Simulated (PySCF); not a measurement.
A species of formula C3H5N has this rotational fingerprint, computed with PBE0-D3(BJ)/def2-TZVP geometry optimisation, gas phase (PySCF):

```
Rotational constants : A = 29953, B = 4639, C = 4208 MHz
Dipole components    : |μa| = 0.53 D, |μb| = 0.54 D, |μc| = 0.00 D
Inertial defect      : -5.72 u·Å²
κ                    : -0.97
```

Question: Which structure is it? (One computed conformer of each.)
A. `C1=NCC1` (1-azetine)
B. `[CH:1]#[C:2][CH2:3][NH2:4]` with C2–C3–N4–H 58° and -58° (propargylamine)
C. `C(#N)CC` (ethyl cyanide)
D. ethyl isocyanide (`[C-]#[N+]CC`)

Answer: B. It is C#CCN, a near-prolate asymmetric top, point group Cs. The candidates at the same level (rigid rotor, commonest isotopes):

```json
{"SMILES": "[C-]#[N+]CC", "A (MHz)": "28262", "B (MHz)": "5150", "C (MHz)": "4606", "μa (D)": "3.79", "μb (D)": "1.29", "μc (D)": "0.00", "Δ (u·Å²)": "-6.28", "point group": "Cs", "rotor": "near-prolate asymmetric top"}
{"SMILES": "CCC#N", "A (MHz)": "28200", "B (MHz)": "4744", "C (MHz)": "4275", "μa (D)": "3.92", "μb (D)": "1.27", "μc (D)": "0.00", "Δ (u·Å²)": "-6.24", "point group": "Cs", "rotor": "near-prolate asymmetric top"}
{"SMILES": "C#CCN", "A (MHz)": "29953", "B (MHz)": "4639", "C (MHz)": "4208", "μa (D)": "0.53", "μb (D)": "0.54", "μc (D)": "0.00", "Δ (u·Å²)": "-5.72", "point group": "Cs", "rotor": "near-prolate asymmetric top"}
{"SMILES": "C1=NCC1", "A (MHz)": "14136", "B (MHz)": "12907", "C (MHz)": "7376", "μa (D)": "2.21", "μb (D)": "0.87", "μc (D)": "0.00", "Δ (u·Å²)": "-6.39", "point group": "Cs", "rotor": "asymmetric top"}
```

`C1=NCC1` has B 178 % too high; `CCC#N` has A 6 % too low; `[C-]#[N+]CC` has B 11 % too high. In the right answer the mirror of this Cs structure is the ab plane, so μc vanishes by symmetry. No structure here is proved a minimum.

Time and hardware: 4 timed runs behind this (PBE0-D3(BJ)/def2-TZVP geometry optimisation; inputs of 9 atoms) took 20 s to 1.8 min of wall time each, on one thread of various AMD EPYC, Arm Neoverse and Intel Xeon processors. The hosts were shared with other jobs, which can slow a run.
